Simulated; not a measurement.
# What a trial cell of Ti3Mo relaxes into

All numbers below come from DFT PBE, scalar-relativistic, plane waves, PAW. Cutoff 420 eV, Γ-centred k mesh, Gaussian smearing, no spin polarisation in the final step.

The start puts Ti3Mo on the TiAl3 (D0_22) structure type (I4/mmm, No. 139), with Mo in place of Ti, Ti in place of Al, at a guessed volume.

```
CELL_PARAMETERS angstrom
-1.87145 1.87145 4.18037
1.87145 -1.87145 4.18037
1.87145 1.87145 -4.18037
ATOMIC_POSITIONS crystal
Ti 0.50000 0.50000 0.00000
Ti 0.25000 0.75000 0.50000
Ti 0.75000 0.25000 0.50000
Mo 0.00000 0.00000 0.00000
```

Cell and atoms relax at zero pressure; the relaxation can't lower the symmetry of the start. After a coarse first stage the cell is made exact in the group found at 0.06 Å.

The zero of energy is the elements' standard structures at the same level; no fitted shifts are applied.

(1) Which crystal results?

(2) What are its volume, energy, density and gap?

Answers

(1) It keeps I4/mmm (No. 139). The result has the TiAl3 (D0_22) structure. Conventional cell: a = 3.782 Å, c = 9.251 Å. Ti on Wyckoff site b (1 atom of the primitive cell) is coordinated by 4 Mo at 2.67 Å and 8 Ti at 2.99 Å; around Ti on Wyckoff site d (2 atoms of the primitive cell) lie 4 Ti at 2.67 Å, 4 Mo at 2.99 Å and 4 Ti at 2.99 Å; Mo is coordinated by 4 Ti at 2.67 Å and 8 Ti at 2.99 Å.

Space group I4/mmm (No. 139). a = 3.782 Å, b = 3.782 Å, c = 9.251 Å, α = 90.00°, β = 90.00°, γ = 90.00°
```csv
atom,site,symmetry,x,y,z
Ti,2b,4/mmm,0.5000,0.5000,0.0000
Ti,4d,-4m2,0.5000,0.0000,0.2500
Mo,2a,4/mmm,0.0000,0.0000,0.0000
```

(2) The volume per atom is 16.54 Å³ and the density is 6.01 g/cm³. The energy over the elements is 0.06 eV/atom and the gap on the 18×18×18 mesh is 0 eV (a metal).

The final run used a 18×18×18 mesh on its 4-atom cell and 0.10 eV smearing. For metals, differences of a few meV/atom aren't resolved. A structure relaxed within its symmetry needn't be a true minimum.

Cost: 3 runs of about 2.2 core-minutes in all, on Intel Xeon 6975P-C (Granite Rapids) (shared hosts).